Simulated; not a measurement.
# triplet HBS at 6 levels

Wanted: a comparison of 6 runs (U-r2SCAN0/def2-TZVPPD, UBHLYP/def2-TZVPPD, UPBE/def2-TZVPPD, RPA@PBE/def2-TZVPPD, RPA@PBE0/def2-TZVPPD, UBCCD(T)/def2-TZVPPD) of triplet HBS. 

Program for the calculation: unnamed code.

56 further runs of the same task are left out: 3 that didn't finish, 53 set aside as unsound or not needed.

**1. The system as given**

The species is HBS (3 atoms), meant as a triplet with charge 0. SMILES of the parent species: `B=S`. The coordinates come from a PBE0-D4/def2-TZVP relaxation. That shape belongs to the parent species and isn't relaxed for this state.

Bond lengths: B1–S2 1.598 Å, B1–H3 1.175 Å. Angles: S2–B1–H3 180.0°.

**2. The energy at U-r2SCAN0/def2-TZVPPD (run 1)**

job.yaml

```yaml
crystal:
  periodic: [false, false, false]
  atoms:
    - {symbol: B, position_ang: [-0.038660, -0.014560, 0.134750]}
    - {symbol: S, position_ang: [0.399170, 0.147640, -1.393290]}
    - {symbol: H, position_ang: [-0.360510, -0.133080, 1.258530]}
basis:
  gaussian:
    orbitals: def2-TZVPPD.json
output: {orbitals: {seedname: orbitals}}
hamiltonian:
  xc: {name: r2SCAN0}
magnetization:
  spin_polarized: true
  initial_magnetization: 2
accuracy: high
```

The basis set def2-TZVPPD is read from a file made from the Basis Set Exchange's data (not shown).

Command:

```bash
$ dft run job.yaml --threads 1 --pin off --max-ram 3480MiB --events-out events.jsonl --progress --plain --runs-dir runs
```

The log of the run:

```text
Warning: RAYON_NUM_THREADS=1 ignored (pool sized by the plan → 1); use --threads N
Functional definition: r2SCAN0
  name "r2SCAN0"
  parameter a = 0.25
  parameter k0 = 0.174
  parameter k1 = 0.065
  parameter a1 = 4.9479
  exchange = (1 - a)*r2scan_x(k0 = k0, k1 = k1, a1 = a1) + a*exact_x
  correlation = r2scan_c
1398 factors; integrals over basis functions are off by at most 4.0e-9 eV
mean field evaluation 1: about -11520.8441 eV, gradient 1.5e1 eV
mean field evaluation 2: about -11521.1343 eV, gradient 1.4e1 eV
mean field evaluation 4: about -11522.3158 eV, gradient 5.7e-1 eV
mean field evaluation 8: about -11522.3474 eV, gradient 4.8e-2 eV
mean field evaluation 16: about -11522.3475 eV, gradient 1.4e-2 eV
mean field evaluation 32: about -11522.8992 eV, gradient 1.2e-3 eV
mean field evaluation 64: about -11522.8992 eV, gradient 1.5e-4 eV
mean field evaluation 96: about -11522.7993 eV, gradient 1.8e0 eV
mean field -11522.89923799 eV, -423.4587364946 hartree, gradient 1.2e-8 eV, S^2 2.017194; 10 other end points of the search recorded, 0 dependent functions left out
reference -11522.89924209 eV, -423.4587366451 hartree; 12, 10 occupied and 93, 95 virtual orbitals, 1398 factors
Total energy: -11522.89924209 eV, -423.4587366451 hartree
```

Run time: 4.1 min. Hardware: 1 thread of Arm Neoverse V1, shared host; peak memory 0.4 GiB.

**3. The energy at UBHLYP/def2-TZVPPD (run 2)**

run.yaml

```yaml
crystal:
  periodic: [false, false, false]
  atoms:
    - {symbol: B, position_ang: [-0.038660, -0.014560, 0.134750]}
    - {symbol: S, position_ang: [0.399170, 0.147640, -1.393290]}
    - {symbol: H, position_ang: [-0.360510, -0.133080, 1.258530]}
basis:
  gaussian:
    orbitals: def2-TZVPPD.json
magnetization:
  spin_polarized: true
  initial_magnetization: 2
hamiltonian:
  xc: {name: BHLYP}
accuracy: high
output:
  orbitals: {seedname: orbitals}
```

The basis set def2-TZVPPD is read from a file made from the Basis Set Exchange's data (not shown).

Command:

```bash
$ dft run run.yaml --threads 1 --pin off --max-ram 3480MiB --events-out events.jsonl --progress --plain --runs-dir runs
```

The log of the run:

```text
Warning: RAYON_NUM_THREADS=1 ignored (pool sized by the plan → 1); use --threads N
Functional definition: BHLYP
  name "BHLYP"
  parameter a = 0.5
  exchange = (1 - a)*b88_x + a*exact_x
  correlation = lyp_c
1398 factors; integrals over basis functions are off by at most 4.0e-9 eV
mean field evaluation 1: about -11522.4528 eV, gradient 1.2e1 eV
mean field evaluation 2: about -11522.9759 eV, gradient 8.4e0 eV
mean field evaluation 4: about -11523.3769 eV, gradient 4.0e-1 eV
mean field evaluation 8: about -11523.4372 eV, gradient 4.0e-2 eV
mean field evaluation 16: about -11523.4373 eV, gradient 3.6e-4 eV
mean field evaluation 32: about -11523.9014 eV, gradient 1.6e-5 eV
mean field evaluation 64: about -11523.9014 eV, gradient 3.2e-4 eV
mean field evaluation 96: about -11523.9013 eV, gradient 6.4e-2 eV
mean field -11523.90140848 eV, -423.4955655808 hartree, gradient 5.9e-8 eV, S^2 2.011360; 4 other end points of the search recorded, 0 dependent functions left out
reference -11523.90143042 eV, -423.4955663870 hartree; 12, 10 occupied and 93, 95 virtual orbitals, 1398 factors
Total energy: -11523.90143042 eV, -423.4955663870 hartree
```

Run time: 2.9 min. Hardware: 1 thread of Arm Neoverse V1, shared host; peak memory 0.35 GiB.

Run 3 isn't shown in full; the table further down has it.

**4. A single-point energy at RPA@PBE/def2-TZVPPD (run 4)**

molecule.yaml

```yaml
crystal:
  periodic: [false, false, false]
  atoms:
    - symbol: B
      position_ang: [-0.038660, -0.014560, 0.134750]
    - symbol: S
      position_ang: [0.399170, 0.147640, -1.393290]
    - symbol: H
      position_ang: [-0.360510, -0.133080, 1.258530]
basis:
  gaussian: {orbitals: def2-TZVPPD.json}
accuracy: high
hamiltonian: {xc: {name: PBE}}
correlation: {method: rpa, frozen_orbitals: {B: 1, H: 0, S: 5}}
magnetization: {spin_polarized: true, initial_magnetization: 2}
```

The basis set def2-TZVPPD is read from a file made from the Basis Set Exchange's data (not shown).

Command:

```bash
$ dft run molecule.yaml --threads 1 --pin off --max-ram 3480MiB --events-out events.jsonl --progress --plain --runs-dir runs
```

The log of the run:

```text
Warning: RAYON_NUM_THREADS=1 ignored (pool sized by the plan → 1); use --threads N
Functional definition: PBE
  name "PBE"
  parameter kappa = 0.804
  parameter beta = 0.06672455060314922
  exchange = pbe_x(kappa = kappa, mu = beta*pi^2/3)
  correlation = pbe_c(beta = beta)
1398 factors; integrals over basis functions are off by at most 4.0e-9 eV
mean field evaluation 1: about -11514.2150 eV, gradient 2.3e1 eV
mean field evaluation 2: about -11514.2124 eV, gradient 2.3e1 eV
mean field evaluation 4: about -11516.3640 eV, gradient 1.4e1 eV
mean field evaluation 8: about -11518.1346 eV, gradient 3.4e0 eV
mean field evaluation 16: about -11518.2660 eV, gradient 3.2e-5 eV
mean field evaluation 32: about -11518.2660 eV, gradient 1.9e-3 eV
mean field evaluation 64: about -11517.7569 eV, gradient 1.6e-1 eV
mean field evaluation 96: about -11518.2660 eV, gradient 1.4e-6 eV
mean field evaluation 128: about -11518.2660 eV, gradient 1.5e-4 eV
mean field evaluation 160: about -11517.7573 eV, gradient 6.2e-2 eV
mean field evaluation 192: about -11512.2255 eV, gradient 1.7e1 eV
mean field -11518.26596585 eV, -423.2884668839 hartree, gradient 9.0e-11 eV, S^2 2.008300; 11 other end points of the search recorded, 0 dependent functions left out
6 core orbitals not correlated: weight in the atoms' cores, before any rotation towards them, 1.000 or more for the frozen orbitals, at most 0.000 for the correlated occupied ones
reference -11501.58387089 eV, -422.6754112018 hartree; 6, 4 occupied and 93, 95 virtual orbitals, 1398 factors
Total energy: -11513.01770171 eV, -423.0955967342 hartree
```

Wall time 2.9 min (1 thread of Arm Neoverse V1, shared host); peak memory 0.28 GiB.

Run 5 isn't shown in full; the table further down has it.

**5. The energy at UBCCD(T)/def2-TZVPPD (run 6)**

in.yaml

```yaml
crystal:
  periodic: [false, false, false]
  atoms:
    - {symbol: B, position_ang: [-0.038660, -0.014560, 0.134750]}
    - {symbol: S, position_ang: [0.399170, 0.147640, -1.393290]}
    - {symbol: H, position_ang: [-0.360510, -0.133080, 1.258530]}
basis:
  gaussian: {orbitals: def2-TZVPPD.json}
magnetization: {spin_polarized: true, initial_magnetization: 2}
correlation: {method: bccd_t, frozen_orbitals: {B: 1, H: 0, S: 5}}
accuracy: high
scf: {omitted_lower_state_checks: [cluster_reference, increment]}
```

The basis set def2-TZVPPD is read from a file made from the Basis Set Exchange's data (not shown).

Command:

```bash
$ dft run in.yaml --threads 1 --pin off --max-ram 3480MiB --events-out events.jsonl --progress --plain --runs-dir runs
```

The log of the run:

```text
Warning: RAYON_NUM_THREADS=1 ignored (pool sized by the plan → 1); use --threads N
[... 18 lines left out ...]
6 core orbitals not correlated: weight in the atoms' cores, before any rotation towards them, 1.000 or more for the frozen orbitals, at most 0.000 for the correlated occupied ones
[... 32 lines left out ...]
Total energy: -11509.26055687 eV, -422.9575242080 hartree
Checks for a lower state left out: cluster_reference, increment
```

Wall time 72 s (1 thread of Arm Neoverse V1, shared host); peak memory 1.4 GiB.

**6. All runs side by side**

```tsv
run	level	frozen core orbitals	energy (Eh)	⟨S²⟩	wall time
1	U-r2SCAN0/def2-TZVPPD	–	-423.458737	2.017	4.1 min
2	UBHLYP/def2-TZVPPD	–	-423.495566	2.011	2.9 min
3	UPBE/def2-TZVPPD	–	-423.288467	2.008	1.8 min
4	RPA@PBE/def2-TZVPPD	6	-423.095597	2.008	2.9 min
5	RPA@PBE0/def2-TZVPPD	6	-423.059171	2.011	3.2 min
6	UBCCD(T)/def2-TZVPPD	6	-422.957524	2.030	72 s
```

**7. Results**

| quantity | value |
| --- | --- |
| run 6: total energy | -422.95752 Eh |
| run 6: correlation energy (6 core orbitals frozen) | -262.6 mEh |
| run 6: (T) correction | -11.52 mEh |
| run 6: ⟨S²⟩ of the reference determinant | 2.030 |

**Reading.** Totals of different functionals can't be ranked against each other. All runs together took 16 min, the longest 4.1 min.
